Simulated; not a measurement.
`C/N=C(\C)S`, charge 0, multiplicity 1.

(1) Give a relaxed structure at PBE0-D4/def2-TZVP. (Estimate.)

## Answers

(1) Computed: 
```xyz
12

C     1.1258    1.0109    0.6918
N     1.0730   -0.1299   -0.1928
C    -0.0570   -0.6165   -0.4754
C    -1.3891   -0.1308    0.0181
S    -0.1766   -2.0087   -1.5523
H     2.1667    1.2923    0.8503
H     0.6016    1.8802    0.2750
H     0.6801    0.7985    1.6718
H    -1.5370    0.9127   -0.2731
H    -2.2153   -0.7219   -0.3757
H    -1.4202   -0.1727    1.1102
H     1.1480   -2.1142   -1.7478
```
Point group Cs.
This is one stationary point; other conformers may exist.

Wall-clock time of a run on this molecule (12 atoms): PBE0-D4/def2-TZVP relaxation, 31 s. It ran on 4 threads of Arm Neoverse V1. The host was shared, and the program was a development build.
